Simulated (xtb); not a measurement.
**C3H7NO+ (SMILES CCNC=[O+]) at GFN0-xTB**

What is the energy change on altering one bond length of C3H7NO+ at GFN0-xTB? 

The results are computed with xtb 6.7.1.

2 further runs of the same task are left out: 2 set aside as unsound or not needed.

## (1) The structure to begin with

C3H7NO+: 12 atoms, total charge +1, spin state doublet. As SMILES, `CCNC=[O+]`. Geometry: relaxed at GFN2-xTB. This is one conformer, not always the lowest.

Bond lengths: C1–C2 1.499 Å, C2–N3 1.458 Å, N3–C4 1.321 Å, C4–O5 1.218 Å, C1–H6 1.087 Å, C1–H7 1.142 Å, C1–H8 1.090 Å, C2–H9 1.099 Å, C2–H10 1.098 Å, N3–H11 1.012 Å, C4–H12 1.106 Å. Some angles: C1–C2–N3 111.6°, C2–N3–C4 120.4°, N3–C4–O5 126.4°, C1–C2–H9 109.7°, C1–C2–H10 111.6°, N3–C2–H9 107.1°, N3–C2–H10 109.5°, C2–C1–H6 113.3°, C2–C1–H7 106.2°, C2–C1–H8 113.6°.

## (2) Energy and forces at GFN0-xTB

start.xyz

```xyz
12

C     -0.893860     0.518450     0.880160
C      0.551240     0.137140     0.759740
N      0.797350    -0.666150    -0.431910
C      0.107370    -0.451180    -1.537270
O     -0.888400     0.242920    -1.643940
H     -1.059580     1.374500     1.529740
H     -1.231310     0.822670    -0.167150
H     -1.546630    -0.318270     1.128140
H      0.846830    -0.471160     1.626590
H      1.202180     1.021100     0.746630
H      1.630290    -1.241040    -0.452400
H      0.484530    -0.968960    -2.438330
```

Launch:

```sh
$ xtb start.xyz --grad --gfn 0 --chrg 1 --uhf 1 > start.out
```

The program printed:

```text
* xtb version 6.7.1
[...]
          :  # basis functions                  34          :
[...]
          :  # electrons                        29          :
[...]
 Zeroth order Hamiltonian       ...        0 min,  0.000 sec ( 15.688%)
[...]
         ::                     SUMMARY                     ::
         :::::::::::::::::::::::::::::::::::::::::::::::::::::
         :: total energy             -14.700907518875 Eh    ::
         :: gradient norm              0.058370222560 Eh/a0 ::
         :: HOMO-LUMO gap              4.301269685802 eV    ::
         ::.................................................::
         :: H0 energy                -16.159429513418 Eh    ::
         :: repulsion energy           0.207152794490 Eh    ::
         :: electrostat energy         1.290479900452 Eh    ::
         :: -> Gsolv                   0.000000000000 Eh    ::
         ::    -> Gsasa                0.000000000000 Eh    ::
         ::    -> Gshift               0.000000000000 Eh    ::
         :: dispersion energy         -0.002418209238 Eh    ::
         :: short-range corr.         -0.036692491161 Eh    ::
         :: add. restraining           0.000000000000 Eh    ::
         :: total charge               1.000000000000 e     ::
         :::::::::::::::::::::::::::::::::::::::::::::::::::::
[...]
        15        1.0000           -0.3983148             -10.8387 (HOMO)
        16                         -0.2402460              -6.5374 (LUMO)
[...]
     #   Z          covCN         q      C6AA      α(0)
     1   6          3.744    -0.473    35.012     8.542
     2   6          3.745     0.255    18.761     6.252
     3   7          2.682    -0.903    45.890    10.142
     4   6          2.702     0.726    16.749     6.677
     5   8          0.859    -0.472    23.093     6.448
     6   1          0.925     0.275     0.788     1.388
     7   1          0.916     0.360     0.556     1.166
     8   1          0.925     0.297     0.717     1.324
     9   1          0.923     0.175     1.235     1.738
    10   1          0.924     0.172     1.250     1.748
    11   1          0.860     0.453     0.394     0.983
    12   1          0.922     0.135     1.501     1.916
[...]
     #   Z sym  total        # sym  WBO       # sym  WBO       # sym  WBO
 ---------------------------------------------------------------------------
     1   6      3.965 --     2      1.037     8      0.977     6      0.977
                             7      0.828     5      0.107
     2   6      3.946 --     1      1.037    10      0.969     9      0.960
                             3      0.945
     3   7      3.458 --     4      1.326    11      0.952     2      0.945
                             5      0.207
     4   6      3.902 --     5      1.655     3      1.326    12      0.894
     5   8      2.251 --     4      1.655     3      0.207     7      0.158
                             1      0.107
     6   1      0.982 --     1      0.977
     7   1      0.999 --     1      0.828     5      0.158
     8   1      0.983 --     1      0.977
     9   1      0.990 --     2      0.960
[...]
          | TOTAL ENERGY              -14.700907518875 Eh   |
          | GRADIENT NORM               0.058370222560 Eh/α |
          | HOMO-LUMO GAP               4.301269685802 eV   |
           -------------------------------------------------
[...]
```

Standard error:

```text
normal termination of xtb
```

Run time: 0.021 s. Hardware: 1 thread of Arm Neoverse V1, shared host.

## (3) The distorted shape at the same level

.CHRG

```
1
```

.UHF

```
1
```

geom.xyz

```xyz
12

C     -1.041654     0.822598     0.446737
C      0.403446     0.441288     0.326317
N      0.649556    -0.362002    -0.865333
C     -0.040424    -0.147032    -1.970693
O     -1.036194     0.547068    -2.077363
H     -1.207374     1.678648     1.096317
H     -1.379104     1.126818    -0.600573
H     -1.694424    -0.014122     0.694717
H      0.846830    -0.471160     1.626590
H      1.054386     1.325248     0.313207
H      1.482496    -0.936892    -0.885823
H      0.336736    -0.664812    -2.871753
```

Launch:

```sh
$ xtb geom.xyz --grad --gfn 0 --json > run.log 2> xtb.err
```

The program printed:

```text
* xtb version 6.7.1
[...]
          :  # basis functions                  34          :
[...]
          :  # electrons                        29          :
[...]
 Zeroth order Hamiltonian       ...        0 min,  0.000 sec ( 15.623%)
[...]
         ::                     SUMMARY                     ::
         :::::::::::::::::::::::::::::::::::::::::::::::::::::
         :: total energy             -14.633650041594 Eh    ::
         :: gradient norm              0.103494347534 Eh/a0 ::
         :: HOMO-LUMO gap              3.648289182643 eV    ::
         ::.................................................::
         :: H0 energy                -16.078112862875 Eh    ::
         :: repulsion energy           0.189697403320 Eh    ::
         :: electrostat energy         1.293954477287 Eh    ::
         :: -> Gsolv                   0.000000000000 Eh    ::
         ::    -> Gsasa                0.000000000000 Eh    ::
         ::    -> Gshift               0.000000000000 Eh    ::
         :: dispersion energy         -0.002603987722 Eh    ::
         :: short-range corr.         -0.036585071603 Eh    ::
         :: add. restraining           0.000000000000 Eh    ::
         :: total charge               1.000000000000 e     ::
         :::::::::::::::::::::::::::::::::::::::::::::::::::::
[...]
        15        1.0000           -0.4009363             -10.9100 (HOMO)
        16                         -0.2668642              -7.2617 (LUMO)
[...]
     #   Z          covCN         q      C6AA      α(0)
     1   6          3.744    -0.408    32.990     8.291
     2   6          2.867     0.188    25.310     8.221
     3   7          2.682    -0.860    43.958     9.927
     4   6          2.702     0.714    16.905     6.708
     5   8          0.859    -0.472    23.106     6.450
     6   1          0.925     0.259     0.844     1.437
     7   1          0.916     0.346     0.587     1.198
     8   1          0.925     0.282     0.763     1.366
     9   1          0.046     0.177     3.050     3.193
    10   1          0.924     0.200     1.099     1.639
    11   1          0.860     0.443     0.409     1.002
    12   1          0.922     0.132     1.522     1.929
[...]
     #   Z sym  total        # sym  WBO       # sym  WBO       # sym  WBO
 ---------------------------------------------------------------------------
     1   6      3.967 --     2      1.055     6      0.976     8      0.975
                             7      0.815     5      0.100
     2   6      3.880 --     1      1.055    10      0.981     3      0.975
                             9      0.816
     3   7      3.464 --     4      1.309     2      0.975    11      0.950
                             5      0.194
     4   6      3.898 --     5      1.659     3      1.309    12      0.894
     5   8      2.268 --     4      1.659     3      0.194     7      0.157
                             1      0.100
     6   1      0.983 --     1      0.976
     7   1      0.997 --     1      0.815     5      0.157
     8   1      0.987 --     1      0.975
     9   1      0.925 --     2      0.816
[...]
          | TOTAL ENERGY              -14.633650041594 Eh   |
          | GRADIENT NORM               0.103494347534 Eh/α |
          | HOMO-LUMO GAP               3.648289182643 eV   |
           -------------------------------------------------
[...]
```

Standard error:

```text
normal termination of xtb
```

Wall time 0.022 s (1 thread of Arm Neoverse V1, shared host).

## (4) Outcome

Level: GFN0-xTB.

| quantity | value |
| --- | --- |
| first shape: total energy | -14.70091 Eh |
| first shape: HOMO energy (partly filled) | -10.84 eV |
| first shape: LUMO energy | -6.54 eV |
| first shape: dispersion energy | -6.35 kJ/mol |
| first shape: largest force on an atom | 1.843 eV/Å |
| first shape: mean polarisability (D4 model) | 48.3 bohr³ |
| distorted shape: total energy | -14.63365 Eh |
| distorted shape: HOMO energy (partly filled) | -10.91 eV |
| distorted shape: LUMO energy | -7.26 eV |
| distorted shape: dispersion energy | -6.84 kJ/mol |
| distorted shape: largest force on an atom | 3.543 eV/Å |
| distorted shape: mean polarisability (D4 model) | 51.4 bohr³ |
| energy change with the C2–H9 bond stretched from 1.099 to 1.649 Å | 1.830 eV |

With the C2–H9 bond stretched from 1.099 to 1.649 Å the energy rises by 1.83 eV (177 kJ/mol). The first shape isn't relaxed at this level, so the change isn't measured from a minimum. The largest force (first shape) is 1.84 eV/Å: the shape isn't a stationary point for this species at this level.
